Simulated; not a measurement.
# Nudged elastic band run: BClH₄

input.yaml

```yaml
crystal:
  periodic: [false, false, false]
  atoms:
    - { symbol: B, position_ang: [0.034904, 0.121976, 0.037243] }
    - { symbol: H, position_ang: [0.185519, 0.756459, 1.066714] }
    - { symbol: H, position_ang: [0.949593, 0.107576, -0.765892] }
    - { symbol: H, position_ang: [-1.09489, -0.078956, -0.37168] }
    - { symbol: Cl, position_ang: [0.454499, -1.924947, 0.871276] }
    - { symbol: H, position_ang: [-0.400725, -1.905809, 1.852038] }
basis:
  gaussian: { orbitals: def2-SVP }
hamiltonian:
  xc: pbe
  dispersion: d4
neb:
  order_check: false
  images: 7
  f_tol: 0.03
  max_iterations: 60
  final_atoms:
    - { symbol: B, position_ang: [0.09037324, -0.59659709, -0.48948081] }
    - { symbol: H, position_ang: [-0.22421743, 0.40379313, 2.2309478] }
    - { symbol: H, position_ang: [1.04861957, 0.14457075, -0.49265983] }
    - { symbol: H, position_ang: [-1.05530795, -0.22000946, -0.60412912] }
    - { symbol: Cl, position_ang: [0.3801469, -2.31469969, -0.3408146] }
    - { symbol: H, position_ang: [-0.11071434, -0.34075864, 2.38583556] }
  initial_path:
    images:
      - { positions_ang: [[0.034904, 0.121976, 0.037243], [0.185519, 0.756459, 1.066714], [0.949593, 0.107576, -0.765892], [-1.09489, -0.078956, -0.37168], [0.454499, -1.924947, 0.871276], [-0.400725, -1.905809, 1.852038]] }
      - { positions_ang: [[0.0148957, 0.08936673, 0.02676756], [0.13414521, 0.56977556, 1.18379261], [0.95529403, 0.09678631, -0.7287348], [-1.09169048, -0.0830651, -0.42421314], [0.39466921, -1.95243707, 0.82752272], [-0.27841368, -1.64412744, 1.80456404]] }
      - { positions_ang: [[-0.00511259, 0.05675747, 0.01629213], [0.08277142, 0.38309213, 1.30087121], [0.96099506, 0.08599661, -0.69157761], [-1.08849095, -0.08717421, -0.47674627], [0.33483943, -1.97992713, 0.78376944], [-0.15610236, -1.38244587, 1.75709009]] }
      - { positions_ang: [[-0.02512089, 0.0241482, 0.00581669], [0.03139762, 0.19640869, 1.41794982], [0.96669609, 0.07520692, -0.65442041], [-1.08529143, -0.09128331, -0.52927941], [0.27500964, -2.0074172, 0.74001617], [-0.03379104, -1.12076431, 1.70961613]] }
      - { positions_ang: [[-0.04512918, -0.00846106, -0.00465874], [-0.01997617, 0.00972526, 1.53502843], [0.97239712, 0.06441722, -0.61726321], [-1.0820919, -0.09539241, -0.58181254], [0.21517986, -2.03490726, 0.69626289], [0.08852028, -0.85908274, 1.66214218]] }
      - { positions_ang: [[-0.01125358, -0.15549507, -0.12586426], [-0.07103648, 0.10824223, 1.70900827], [0.99145273, 0.0844556, -0.58611237], [-1.07539591, -0.12654667, -0.58739169], [0.25642162, -2.10485537, 0.43699352], [0.03871162, -0.72950172, 1.84306552]] }
      - { positions_ang: [[0.02262203, -0.30252908, -0.24706978], [-0.1220968, 0.20675919, 1.88298811], [1.01050834, 0.10449398, -0.55496152], [-1.06869992, -0.15770093, -0.59297083], [0.29766338, -2.17480348, 0.17772415], [-0.01109703, -0.59992069, 2.02398887]] }
      - { positions_ang: [[0.05649764, -0.44956308, -0.36827529], [-0.17315712, 0.30527616, 2.05696796], [1.02956396, 0.12453237, -0.52381068], [-1.06200394, -0.1888552, -0.59854998], [0.33890514, -2.24475159, -0.08154523], [-0.06090568, -0.47033966, 2.20491222]] }
      - { positions_ang: [[0.09037324, -0.59659709, -0.48948081], [-0.22421743, 0.40379313, 2.2309478], [1.04861957, 0.14457075, -0.49265983], [-1.05530795, -0.22000946, -0.60412912], [0.3801469, -2.31469969, -0.3408146], [-0.11071434, -0.34075864, 2.38583556]] }
```

Launched with:

```bash
$ dft run input.yaml --threads 1 --pin off --max-ram 2048MiB --backend cpu --events-out ev --progress --plain --runs-dir out
```

Output, in part (warnings, iteration lines, the closing report on the highest movable image, with atoms numbered from 0):

```
NEB end point (image 0): max|allowed force component| = 1.756e-2 eV/Å (the criterion of neb.relax_end_points is 1.000e-2)
NEB end point (image 8): max|allowed force component| = 7.235e-3 eV/Å (the criterion of neb.relax_end_points is 1.000e-2)
NEB iter   1: max|band force component| = 4.269e0 eV/Å  barrier→ = 1.4598 eV  barrier← = 2.1294 eV  Δτ_max = 0.2000 Å  (208 SCF iters)
NEB iter   2: max|band force component| = 2.536e0 eV/Å  barrier→ = 0.2692 eV  barrier← = 0.9387 eV  Δτ_max = 0.2000 Å  (186 SCF iters)
NEB iter   3: max|band force component| = 1.709e0 eV/Å  barrier→ = 0.1652 eV  barrier← = 0.8348 eV  Δτ_max = 0.2000 Å  (194 SCF iters)
NEB iter   4: max|band force component| = 1.046e0 eV/Å  barrier→ = 0.1271 eV  barrier← = 0.7966 eV  Δτ_max = 0.1029 Å  (177 SCF iters)
NEB iter   5: max|band force component| = 4.646e-1 eV/Å  barrier→ = 0.1296 eV  barrier← = 0.7991 eV  CI = image 3  Δτ_max = 0.0461 Å  (177 SCF iters)
NEB iter   6: max|band force component| = 2.616e-1 eV/Å  barrier→ = 0.1179 eV  barrier← = 0.7875 eV  CI = image 3  Δτ_max = 0.0276 Å  (173 SCF iters)
NEB iter   7: max|band force component| = 1.257e-1 eV/Å  barrier→ = 0.1138 eV  barrier← = 0.7834 eV  CI = image 3  Δτ_max = 0.0190 Å  (172 SCF iters)
NEB iter   8: max|band force component| = 5.906e-2 eV/Å  barrier→ = 0.1136 eV  barrier← = 0.7831 eV  CI = image 3  Δτ_max = 0.0045 Å  (171 SCF iters)
NEB iter   9: max|band force component| = 1.992e-2 eV/Å  barrier→ = 0.1136 eV  barrier← = 0.7832 eV  CI = image 3  Δτ_max = 0.0000 Å  (305 SCF iters)
Total energy: -13251.78574064 eV, -486.9941435856 hartree
Atom 0 at    -0.031524    -0.043014     0.093345 Å, force    -0.001677     0.000187     0.004547 eV/Å
Atom 1 at    -0.040127     0.353042     1.276974 Å, force     0.001122     0.006839    -0.006992 eV/Å
Atom 2 at     1.011114     0.123355    -0.497301 Å, force    -0.000009     0.001748     0.001571 eV/Å
Atom 3 at    -1.115847    -0.085637    -0.441514 Å, force    -0.000039     0.001065     0.000234 eV/Å
Atom 4 at     0.201142    -2.225231     0.783045 Å, force    -0.000201     0.008279     0.008206 eV/Å
Atom 5 at     0.104143    -1.046216     1.475149 Å, force     0.000803    -0.018119    -0.007566 eV/Å
Dipole moment:     0.010752    -0.050228     0.216296 e Å
```

It converged. A vibrational analysis at the climbing image gives one clearly imaginary mode, 198i cm⁻¹: a first-order saddle point. The orbitals stay closed-shell, which can raise the energy where a bond breaks towards radicals; this wasn't checked here.

Final band (atoms are numbered from 1 in the order of the input):

| image | path coordinate (Å) | energy (eV) | B1–H2 (Å) | Cl5–H6 (Å) | B1–Cl5 (Å) |
| --- | --- | --- | --- | --- | --- |
| 0 | 0.00 | 0.000 | 1.22 | 1.30 | 2.25 |
| 1 | 0.53 | 0.017 | 1.22 | 1.30 | 2.29 |
| 2 | 1.07 | 0.080 | 1.22 | 1.30 | 2.37 |
| 3 | 1.60 | 0.114 | 1.25 | 1.37 | 2.30 |
| 4 | 2.08 | -0.093 | 1.36 | 1.72 | 1.99 |
| 5 | 2.57 | -0.483 | 1.60 | 2.22 | 1.83 |
| 6 | 3.05 | -0.595 | 2.05 | 2.65 | 1.77 |
| 7 | 3.53 | -0.655 | 2.49 | 3.03 | 1.75 |
| 8 | 4.02 | -0.670 | 2.92 | 3.40 | 1.75 |

The run took 24 s on 1 thread of AMD EPYC 9R45 96-Core Processor (Zen 5) (shared host), peak memory 0.12 GiB.
